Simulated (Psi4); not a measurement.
**BH5O (B(H2O)H3): PBE/cc-pVDZ (density fitting with def2-universal-jkfit, sweep point 3)**

What is the vertical singlet–triplet gap of BH5O (B(H2O)H3) at PBE/cc-pVDZ (density fitting with def2-universal-jkfit, sweep point 3)? The job is set up through a Python script.

Program for the calculation: Psi4 1.11.

## (1) Starting point

BH5O: 7 atoms, total charge 0, spin state singlet. SMILES: `[H]B([H])([H])<-O`. The coordinates come from a GFN2-xTB relaxation.

Bond lengths: B1–O2 1.700 Å, O2–H3 0.963 Å, O2–H4 0.962 Å, B1–H5 1.182 Å, B1–H6 1.191 Å, B1–H7 1.182 Å. Angles: B1–O2–H3 102.2°, B1–O2–H4 102.2°, O2–B1–H5 103.7°, O2–B1–H6 104.3°, O2–B1–H7 103.7°, H3–O2–H4 109.6°, H5–B1–H6 114.2°, H5–B1–H7 114.8°, H6–B1–H7 114.2°.

## (2) A single-point energy at PBE/cc-pVDZ (density fitting with def2-universal-jkfit, sweep point 3)

Contents of bh5o.py:

```python
import psi4

psi4.set_memory(1600000000)
psi4.set_num_threads(1)
psi4.set_output_file('run.log', False)

molecule = psi4.geometry("""
B      0.067800    -0.111690    -0.668890
O      0.100820    -0.146640     1.030730
H     -0.836060    -0.142600     1.252490
H      0.486320     0.708910     1.244780
H      1.210120    -0.068530    -0.970290
H     -0.544260     0.876330    -0.930190
H     -0.484730    -1.115770    -0.958620
symmetry c1
""")

psi4.set_options({
    'puream': True,
    'scf_type': 'df',
    'dft_radial_points': 99,
    'dft_spherical_points': 590,
    'df_basis_scf': 'def2-universal-jkfit',
})

E = psi4.energy('pbe/cc-pVDZ', molecule=molecule)
print('E =', round(E, 9))
```

Command:

```bash
python bh5o.py
```

run.log (excerpt; [...] marks lines left out):

```text
[...]
  Running in c1 symmetry.
[...]
  Nuclear repulsion =   38.322877331886730
[...]
  Multiplicity = 1
[...]
  Nalpha       = 9
  Nbeta        = 9
[...]
    Number of basis functions: 53
[...]
   @DF-RKS iter   1:  -102.69513342834951   -2.40366e-01   1.15328e-02 ADIIS/DIIS
[...]
   @DF-RKS iter   8:  -102.91153781422884   -3.62179e-09   2.28110e-07 DIIS
[...]
    Orbital Energies [Eh]
    ---------------------
    Doubly Occupied:
       1A    -18.865275     2A     -6.462926     3A     -1.024750
       4A     -0.574049     5A     -0.484984     6A     -0.399524
       7A     -0.338713     8A     -0.249037     9A     -0.241707
[...]
  @DF-RKS Final Energy:  -102.91153781422884
   => Energetics <=
    Nuclear Repulsion Energy =             38.3228773318867297
    One-Electron Energy =                -214.9215460428352458
    Two-Electron Energy =                  88.0554204303950030
    DFT Exchange-Correlation Energy =     -14.3682895336753305
    Empirical Dispersion Energy =           0.0000000000000000
    VV10 Nonlocal Energy =                  0.0000000000000000
    Total Energy =                       -102.9115378142288364
[...]
 Multipole Moments:
 ------------------------------------------------------------------------------------
     Multipole            Electronic (a.u.)      Nuclear  (a.u.)        Total (a.u.)
 ------------------------------------------------------------------------------------
 L = 1.  Multiply by 2.5417464519 to convert [e a0] to [Debye]
 Dipole X            :          0.1553093           -0.4776434           -0.3223341
 Dipole Y            :         -0.2203279            0.7347283            0.5144005
 Dipole Z            :          2.3256382           -0.7181296            1.6075086
 Magnitude           :                                                    1.7183105
[...]
```

On the terminal:

```text
E = -102.911537814
```

Wall time 6.9 s (1 thread of AMD EPYC 9R45 (Zen 5), shared host); peak memory 0.84 GiB.

## (3) The triplet

Contents of bh5o.py:

```python
import psi4

psi4.set_memory('1600 MB')
psi4.set_num_threads(1)
psi4.set_output_file('bh5o.out', False)

mol = psi4.geometry("""
0 3
B      0.067800    -0.111690    -0.668890
O      0.100820    -0.146640     1.030730
H     -0.836060    -0.142600     1.252490
H      0.486320     0.708910     1.244780
H      1.210120    -0.068530    -0.970290
H     -0.544260     0.876330    -0.930190
H     -0.484730    -1.115770    -0.958620
symmetry c1
""")

psi4.set_options({
    'reference': 'uks',
    'puream': True,
    'scf_type': 'df',
    'dft_radial_points': 99,
    'dft_spherical_points': 590,
    'df_basis_scf': 'def2-universal-jkfit',
    'maxiter': 150,
})

energy_value = psi4.energy("pbe/cc-pVDZ")
print('E =', round(energy_value, 9))
```

Command:

```bash
python bh5o.py
```

bh5o.out (excerpt; [...] marks lines left out):

```text
[...]
  Running in c1 symmetry.
[...]
  Nuclear repulsion =   38.322877331886730
[...]
  Multiplicity = 3
[...]
  Nalpha       = 10
  Nbeta        = 8
[...]
    Number of basis functions: 53
[...]
   @DF-UKS iter   1:  -102.38498282238780    6.97844e-02   1.19421e-02 ADIIS/DIIS
[...]
   @DF-UKS iter  13:  -102.67465962709321   -1.67543e-08   7.30697e-07 DIIS
[...]
   @S^2 Observed:                2.002539833E+00
[...]
    Orbital Energies [Eh]
    ---------------------
    Alpha Occupied:
       1A    -18.857816     2A     -6.544493     3A     -1.017146
       4A     -0.559837     5A     -0.535942     6A     -0.447172
       7A     -0.378391     8A     -0.348522     9A     -0.318985
      10A     -0.046432
    Alpha Virtual:
      11A      0.040522    12A      0.043941    13A      0.085995
      14A      0.112538    15A      0.115944    16A      0.201032
      17A      0.230916    18A      0.258078    19A      0.452829
      20A      0.455252    21A      0.469177    22A      0.536685
      23A      0.537464    24A      0.562199    25A      0.621745
[...]
  @DF-UKS Final Energy:  -102.67465962709321
   => Energetics <=
    Nuclear Repulsion Energy =             38.3228773318867297
    One-Electron Energy =                -214.2460079776271868
    Two-Electron Energy =                  87.5144394557911909
    DFT Exchange-Correlation Energy =     -14.2659684371439397
    Empirical Dispersion Energy =           0.0000000000000000
    VV10 Nonlocal Energy =                  0.0000000000000000
    Total Energy =                       -102.6746596270932059
[...]
 Multipole Moments:
 ------------------------------------------------------------------------------------
     Multipole            Electronic (a.u.)      Nuclear  (a.u.)        Total (a.u.)
 ------------------------------------------------------------------------------------
 L = 1.  Multiply by 2.5417464519 to convert [e a0] to [Debye]
 Dipole X            :          0.2998020           -0.4776434           -0.1778414
 Dipole Y            :         -0.4406228            0.7347283            0.2941055
 Dipole Z            :          0.6507887           -0.7181296           -0.0673409
 Magnitude           :                                                    0.3502291
[...]
```

The script printed:

```text
E = -102.674659627
```

Run time: 14 s. Hardware: 1 thread of AMD EPYC 9R45 (Zen 5), shared host; peak memory 0.83 GiB.

## (4) Outcome

At PBE/cc-pVDZ (density fitting with def2-universal-jkfit, sweep point 3):

```
                                        quantity          value
                           singlet: total energy  -102.91154 Eh
                          singlet: dipole moment         4.37 D
                            singlet: HOMO energy       -6.58 eV
                            singlet: LUMO energy       -0.80 eV
                          singlet: HOMO–LUMO gap        5.78 eV
                           triplet: total energy  -102.67466 Eh
                          triplet: dipole moment         0.89 D
     triplet: HOMO energy (highest over α and β)       -1.26 eV
                                   triplet: ⟨S²⟩          2.003
vertical energy of the triplet above the singlet       6.446 eV
```

In words: At this shape the triplet lies 6.45 eV (622 kJ/mol) above the singlet.
